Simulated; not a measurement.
Input (RI-MP2/cc-pVTZ): A basis named .json is the Basis Set Exchange file of that set.

Input:
```yaml
crystal:
  periodic: [false, false, false]
  atoms:
    - {symbol: C, position_ang: [0.00000000, 0.00000000, 0.00000000]}
    - {symbol: H, position_ang: [-0.91735784, -0.13145752, -0.63016769]}
    - {symbol: H, position_ang: [0.19015165, 1.06908770, -0.27718520]}
    - {symbol: H, position_ang: [-0.34859334, -0.62708691, 0.86091956]}
    - {symbol: H, position_ang: [1.07579953, -0.31054327, 0.04643333]}
basis:
  gaussian:
    orbitals: cc-pVTZ
    fitting: {mean_field: def2-universal-jkfit, correlation: cc-pVTZ-RIFIT.json}
total_charge: 1
magnetization: {spin_polarized: true, initial_magnetization: 1}
correlation: {method: mp2, electrons: outside_noble_gas}
```

Output:

```
WARN dft: RAYON_NUM_THREADS=1 ignored (pool sized by the plan → 1); use --threads N
Functional definition: HF
integrals: 0.01 GiB planned
147 factors; integrals over basis functions are off by at most 9.8e-1 eV
201 factors; integrals over basis functions are off by at most 6.9e-1 eV
mean field: 0.10 GiB planned
mean field evaluation 1: about -1080.8266 eV, gradient 1.8e1 eV
mean field evaluation 2: about -1082.1583 eV, gradient 5.3e0 eV
mean field evaluation 4: about -1082.3047 eV, gradient 3.6e-1 eV
mean field evaluation 8: about -1082.3074 eV, gradient 1.3e-6 eV
mean field -1082.30744522 eV, -39.7740649976 hartree, gradient 1.3e-6 eV, S^2 0.758468; 0 other end points of the search recorded, 0 dependent functions left out
1 core orbitals not correlated
reference -1082.30744522 eV, -39.7740649976 hartree; 4, 3 occupied and 81, 82 virtual orbitals, 201 factors
second order -4.48139004 eV of doubles, -0.00000000 eV of singles
Total energy: -1086.78883527 eV, -39.9387530441 hartree
```
